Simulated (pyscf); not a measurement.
**Elimination: H₃C–CH⁻–NH₂ → NH₃ + HC⁻=CH₂**

Gas phase, singlet surface, charge -1. Bonds broken: N1–C4, C5–H6. Bonds formed: N1–H6. Single points on ωB97X-D3(BJ)/def2-SVPD structures (PySCF, gas phase). MP2 and CC: frozen core, UHF for open shells. ΔMP2 is the change of the MP2 total energy from the triple- to the quadruple-zeta basis.

Transition state (Å):

```xyz
9

N      1.7610     0.2221     0.8549
H      1.8173     1.0374     0.2344
H      2.6708     0.2128     1.3320
C     -0.7449     0.3455     1.2341
C     -0.7137    -0.8040     0.3507
H      0.4654    -0.6451     0.2670
H     -0.4747    -0.0081     2.2508
H     -0.8268    -1.8292     0.7590
H     -1.1927    -0.6936    -0.6370
```

One imaginary mode, 801i cm⁻¹; descent along it reached the two sides named, in the forms told below.

```csv
bond,change,reactant side (Å),saddle,product side
N1–C4,breaks,1.492,2.537,3.0
C5–H6,breaks,1.132,1.193,2.9
N1–H6,forms,2.7,1.666,1.058
```

Electronic energies relative to the reactant's lowest minimum found (kJ/mol):

| level | barrier | reaction energy | reverse barrier |
|---|---|---|---|
| ωB97X-D3(BJ)/def2-TZVPD | 248.7 | +44.5 | 204.2 |
| PBE/def2-TZVPD | 226.8 | +53.0 | 173.8 |
| r²SCAN/def2-TZVPD | 233.4 | +48.8 | 184.6 |
| B3LYP-D3(BJ)/def2-TZVPD | 229.5 | +38.5 | 191.0 |
| PBE0-D3(BJ)/def2-TZVPD | 248.9 | +57.1 | 191.8 |
| M06-2X/def2-TZVPD | 253.6 | +45.6 | 208.0 |
| ωB97M-D3(BJ)/def2-TZVPD | 240.5 | +36.5 | 204.0 |
| HF/def2-TZVPD | 246.2 | +0.8 | 245.3 |
| MP2/def2-QZVPPD | 262.8 | +45.1 | 217.7 |
| CCSD/def2-TZVPPD | 247.9 | +31.8 | 216.1 |
| CCSD(T)/def2-TZVPPD | 240.8 | +34.4 | 206.4 |
| CCSD(T)/def2-TZVPPD + ΔMP2(QZVPPD) | 242.9 | +34.9 | 208.0 |

With CCSD(T)/def2-TZVPPD + ΔMP2(QZVPPD) energies and thermal terms (ideal gas, 1 atm, RRHO with modes under 100 cm⁻¹ raised to 100, one conformer, R ln 2 for chiral ones without a mode under 150 cm⁻¹), in kJ/mol:

```json
[
 {"T (K)": "298", "ΔH‡": "223.7", "ΔG‡": "219.5", "ΔH": "+25.9", "ΔG": "-17.8"},
 {"T (K)": "600", "ΔH‡": "226.1", "ΔG‡": "214.2", "ΔH": "+25.6", "ΔG": "-62.2"},
 {"T (K)": "900", "ΔH‡": "226.6", "ΔG‡": "208.0", "ΔH": "+22.4", "ΔG": "-105.5"},
 {"T (K)": "1200", "ΔH‡": "226.0", "ΔG‡": "201.9", "ΔH": "+17.9", "ΔG": "-147.5"}
]
```

On the reactant side the descent ends in a point that may be a rotor saddle (no frequency run), 5.9 kJ/mol over the lowest minimum found and 242.8 kJ/mol under the saddle at ωB97X-D3(BJ)/def2-TZVPD. On the product side the descent ends in a bound adduct (not fully relaxed), 44.3 kJ/mol under the separated species and 248.6 kJ/mol under the saddle at ωB97X-D3(BJ)/def2-TZVPD. This saddle turned up in a search for another step; its sides and bond changes are read from the two ends of the descent. H₃C–CH⁻–NH₂ lies 67.7 kJ/mol over its isomer H₃C–CH₂–NH⁻ (electronic energy, ωB97M-D3(BJ)/def2-TZVPD). Unstabilised carbanions like this one may not bind their extra electron in the gas phase; loss of the electron, which could come well before this barrier is reached, was not considered. One saddle was located; it need not be the lowest between these sides. The CCSD(T) − MP2 part came from the unnamed code, without density fitting, on the same reference.
